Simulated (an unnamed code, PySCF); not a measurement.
System: sum formula H$_{2}$BO$_{2}$ (charge 0, doublet). It need not be the lowest isomer of its formula. SMILES: O[B]O
Coordinates optimised at B3LYP-D3(BJ)/def2-TZVP (unnamed code):
```xyz
5

B     -0.4472    -0.2864    -0.0092
O     -0.6236     1.0437     0.1172
O      0.6904    -1.0009    -0.1159
H      0.1763     1.5939     0.1372
H      1.5249    -0.5046    -0.1021
```
Charge 0, spin multiplicity 2.


Property: enthalpy of formation at 298 K (from the atomisation energy, B3LYP-D3(BJ)/def2-TZVP harmonic zero-point and thermal terms from PySCF, and the atoms' enthalpies of formation in the G2/97 table, which holds older values for B and Si; no spin-orbit terms, and no core term in the frozen-core levels), in eV. Valence correlation only, unless marked. UHF or UKS for open shells. No spin-orbit coupling. Non-relativistic unless marked X2C. The coupled-cluster limit lacks core correlation, which all-electron functionals hold. Basis-set limits of correlation are two-point, X^-3; Hartree-Fock from the larger set. [CCSD(T)-MP2]/basis is that difference in the basis named.

| level | program | enthalpy of formation at 298 K (eV) |
|---|---|---|
| HF-D4/def2-TZVPD | PySCF + dftd4 | 1.66 |
| BLYP-D3(BJ)/def2-TZVPD | unnamed code + dftd3 | -4.31 |
| TPSS-D4/def2-TZVPD | PySCF + dftd4 | -3.96 |
| M06-L/def2-TZVPD | PySCF | -3.75 |
| r2SCAN/def2-TZVPD | unnamed code | -4.37 |
| r2SCAN-D3(BJ)/def2-TZVPD | unnamed code + dftd3 | -4.39 |
| PBE0/6-31G* | unnamed code | -3.65 |

Q: What does RI-MP2/CBS(aug-cc-pVTZ,aug-cc-pVQZ)+[CCSD(T)-MP2]/aug-cc-pVTZ (unnamed code) give?

A: -4.08 eV
